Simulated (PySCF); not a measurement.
Atoms are numbered as in `[CH:1]#[C:2][CH2:3][NH2:4]`. Hydrogens are named by the atom that carries them.

- GIAO PBE0/pcSseg-1 shieldings
- couplings computed with B3LYP/pcJ-1
- geometry from PBE0-D3(BJ)/def2-SVP
- code: PySCF 2.14.0 with density-fitted response routines
- relativity neglected, in vacuum, one averaged value for each set of equivalent atoms, one computed conformer

Predict the 2D correlation tables (HSQC, COSY, HMBC).

## Answers



HSQC (one-bond C–H):
| δH | δC | ¹J(C,H) (Hz) |
| --- | --- | --- |
| 3.32 (H(C3)) | 34.2 (C3) | 145 |
| 2.10 (H(C1)) | 76.2 (C1) | 272 |

COSY cross peaks (|J| ≥ 2 Hz):
| δH | δH | abs. J (Hz) | bonds |
| --- | --- | --- | --- |
| 3.32 (H(C3)) | 2.10 (H(C1)) | 3.6 | 4 |

HMBC (two and three bonds, |J| ≥ 2.5 Hz):
| δH | δC [abs. J in Hz] |
| --- | --- |
| 3.32 (H(C3)) | 88.5 (C2) [7.0], 76.2 (C1) [4.8] |
| 2.10 (H(C1)) | 88.5 (C2) [51.0], 34.2 (C3) [3.7] |

Referencing at the same level of theory: ¹H (σ = 31.27 ppm), ¹³C (σ = 184.41 ppm) vs TMS.

OH and NH positions are those of a molecule without intermolecular hydrogen bonds; in solution they move with solvent, concentration and temperature, and exchange usually removes their couplings. Shifts are as computed. Against solution values, carbons near 30 ppm lie about +2 ppm off and those near 130 ppm about +5 ppm. Of 1211 compounds with measured shifts, 218 miss one by over three times the rms of a fit or turn the order of signals round; such compounds aren't used in these exercises.

Wall times with 9 atoms in the input: PBE0/pcSseg-1 NMR shielding, 5 s; B3LYP/pcJ-1 indirect spin-spin coupling, 17 s. They ran on one thread (processor not recorded). This isn't a like-for-like benchmark.
